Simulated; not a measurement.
Cubic perovskite KTaO₃ was calculated with LDA (plane waves, PAW).

Numerical settings: plane-wave cutoff 520 eV, 6×6×6 k mesh, perturbation theory, scalar-relativistic PAW data made under PBE.

Computed at the level's own relaxed cell.

```cif
data_KO3Ta
_chemical_formula_sum 'K1 Ta1 O3'
_space_group_name_H-M_alt 'Pm-3m'
_space_group_IT_number 221
_space_group_name_Hall '-P 4 2 3'
_cell_length_a 3.95211
_cell_length_b 3.95211
_cell_length_c 3.95211
_cell_angle_alpha 90.000
_cell_angle_beta 90.000
_cell_angle_gamma 90.000
loop_
_atom_site_label
_atom_site_type_symbol
_atom_site_symmetry_multiplicity
_atom_site_Wyckoff_symbol
_atom_site_fract_x
_atom_site_fract_y
_atom_site_fract_z
_atom_site_occupancy
K1 K 1 a 0.00000 0.00000 0.00000 1
Ta1 Ta 1 b 0.50000 0.50000 0.50000 1
O1 O 3 c 0.00000 0.50000 0.50000 1
```

Harmonic phonon frequencies (cm⁻¹; i marks an imaginary mode; at Γ without the LO shift):

```csv
q point,frequencies
Γ,0 0 0 85 85 85 181 181 181 244 244 244 553 553 553
X,63 63 163 163 180 180 191 214 271 325 325 414 529 529 866
M,63 143 153 153 163 238 238 325 325 346 346 440 497 612 913
R,133 133 133 178 178 178 265 265 265 423 423 423 577 577 945
```

No imaginary mode appears at these points.

The relaxation kept the cubic symmetry, and the real frequencies show that the cell is no saddle point towards distortions at these four points.
